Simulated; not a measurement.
Input (B3LYP-D3(BJ)/def2-TZVP):

Input:
```yaml
crystal:
  periodic: [false, false, false]
  atoms:
    - {symbol: C, position_ang: [-0.01442195, -0.00446951, -0.43817359]}
    - {symbol: C, position_ang: [-0.01485181, 0.00223524, 1.03902972]}
    - {symbol: F, position_ang: [-0.02307953, 1.23865168, -0.92622591]}
    - {symbol: F, position_ang: [1.06911815, -0.62186352, -0.91654457]}
    - {symbol: F, position_ang: [-1.08844477, -0.63702415, -0.91789142]}
    - {symbol: N, position_ang: [-0.01482680, 0.00735323, 2.17746971]}
basis:
  gaussian:
    orbitals: def2-TZVP
hamiltonian:
  xc: b3lyp
  dispersion: d3bj
relax: {f_tol: 0.002, max_steps: 150}
```

End of the output:

```
mean field: 0.82 GiB planned
mean field -11718.41551866 eV, -430.6438272835 hartree, gradient 2.0e-5 eV, S^2 0.000000; 0 other end points of the search recorded, 0 dependent functions left out
the calculation of the forces begins
reference -11718.41570072 eV, -430.6438339739 hartree; 23, 23 occupied and 163, 163 virtual orbitals, 983 factors
relax step   2: F+E_penalty+E_count = -11718.57241004 eV  Δ(F+E_penalty+E_count) = -1.137e-2 eV  max|allowed force component| = 1.851e-1 eV/Å  Δτ_max = 0.0094 Å  (34 SCF iters, accepted)
these checks for a lower state are left out or cut short: starts, cluster_reference, orbital_swaps, neighbouring_geometries, increment
integrals: 0.08 GiB planned
983 factors; their error is unknown
mean field: 0.82 GiB planned
mean field evaluation 32: about -11718.4158 eV, gradient 2.1e-5 eV
mean field -11718.41584564 eV, -430.6438392996 hartree, gradient 2.1e-5 eV, S^2 0.000000; 0 other end points of the search recorded, 0 dependent functions left out
the calculation of the forces begins
reference -11718.41602768 eV, -430.6438459897 hartree; 23, 23 occupied and 163, 163 virtual orbitals, 983 factors
relax step   3: F+E_penalty+E_count = -11718.57275676 eV  Δ(F+E_penalty+E_count) = -3.467e-4 eV  max|allowed force component| = 4.623e-2 eV/Å  Δτ_max = 0.0023 Å  (34 SCF iters, accepted)
these checks for a lower state are left out or cut short: starts, cluster_reference, orbital_swaps, neighbouring_geometries, increment
integrals: 0.08 GiB planned
983 factors; their error is unknown
mean field: 0.82 GiB planned
mean field -11718.41590144 eV, -430.6438413502 hartree, gradient 2.1e-5 eV, S^2 0.000000; 0 other end points of the search recorded, 0 dependent functions left out
the calculation of the forces begins
reference -11718.41608350 eV, -430.6438480409 hartree; 23, 23 occupied and 163, 163 virtual orbitals, 983 factors
relax step   4: F+E_penalty+E_count = -11718.57278449 eV  Δ(F+E_penalty+E_count) = -2.773e-5 eV  max|allowed force component| = 6.240e-3 eV/Å  Δτ_max = 0.0007 Å  (34 SCF iters, accepted)
these checks for a lower state are left out or cut short: starts, cluster_reference, orbital_swaps, neighbouring_geometries, increment
integrals: 0.08 GiB planned
983 factors; their error is unknown
mean field: 0.82 GiB planned
mean field -11718.41589760 eV, -430.6438412092 hartree, gradient 2.1e-5 eV, S^2 0.000000; 0 other end points of the search recorded, 0 dependent functions left out
the calculation of the forces begins
reference -11718.41607965 eV, -430.6438478996 hartree; 23, 23 occupied and 163, 163 virtual orbitals, 983 factors
relax step   5: F+E_penalty+E_count = -11718.57278598 eV  Δ(F+E_penalty+E_count) = -1.487e-6 eV  max|allowed force component| = 1.583e-3 eV/Å  Δτ_max = 0.0002 Å  (34 SCF iters, accepted)
integrals: 0.08 GiB planned
983 factors; their error is unknown
mean field: 0.82 GiB planned
mean field evaluation 64: about -11718.4159 eV, gradient 6.0e-2 eV
mean field -11718.41589760 eV, -430.6438412092 hartree, gradient 2.1e-5 eV, S^2 0.000000; 1 other end points of the search recorded, 0 dependent functions left out
the calculation of the forces begins
reference -11718.41607965 eV, -430.6438478996 hartree; 23, 23 occupied and 163, 163 virtual orbitals, 983 factors
Total energy: -11718.57296804 eV, -430.6496134413 hartree
Atom 0 at    -0.014267    -0.004612    -0.450575 Å, force    -0.000096     0.000104     0.001258 eV/Å
Atom 1 at    -0.014774     0.002229     1.030801 Å, force     0.000068    -0.000064     0.001097 eV/Å
Atom 2 at    -0.023006     1.245935    -0.919110 Å, force    -0.000022     0.001583    -0.000711 eV/Å
Atom 3 at     1.075202    -0.625378    -0.910100 Å, force     0.001459    -0.000836    -0.000680 eV/Å
Atom 4 at    -1.094523    -0.640794    -0.910774 Å, force    -0.001372    -0.000801    -0.000657 eV/Å
Atom 5 at    -0.015138     0.007503     2.177422 Å, force    -0.000037     0.000014    -0.000308 eV/Å
Dipole moment:     0.000090    -0.001277    -0.276766 e Å
```
